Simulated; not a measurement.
Program: an electronic-structure code.

input.yaml

```yaml
crystal:
  periodic: [false, false, false]
  atoms:
    - { symbol: B, position_ang: [-0.005122, 0.0, -0.00296] }
    - { symbol: F, position_ang: [0.017446, 0.0, 1.311987] }
    - { symbol: F, position_ang: [1.144944, 0.0, -0.640884] }
    - { symbol: H, position_ang: [-1.044669, 0.0, -0.603143] }
basis:
  gaussian: { orbitals: def2-SVP }
hamiltonian:
  xc: b3lyp
md:
  timestep: 0.5
  n_steps: 25
  ensemble: NVE
  temperature: 500.0
  initial_velocities: maxwell_boltzmann
  seed: 347705
  nose_hoover: { tau: 100.0, chain_length: 5 }
```

Command:

```bash
$ dft run input.yaml --threads 1 --pin off --max-ram 2048MiB --backend cpu --events-out ev --progress --plain --runs-dir out
```

What does the program answer?

The program refused the input.

```
Error: YAML parse error: error: line 15 column 13: unknown variant `NVE`, expected one of nve, nve_milne, nvt_langevin, nvt_nose_hoover, npt_langevin
  --> <input>:15:13
   |
13 |   timestep: 0.5
14 |   n_steps: 25
15 |   ensemble: NVE
   |             ^ unknown variant `NVE`, expected one of nve, nve_milne, nvt_langevin, nvt_nose_hoover, npt_langevin
16 |   temperature: 500.0
17 |   initial_velocities: maxwell_boltzmann
```

Cost: the B3LYP/def2-SVP dynamics run behind this (4 atoms in its input) lasted 0.03 s of wall time on one thread of Arm Neoverse N1. The host was shared, and the program was a development build.
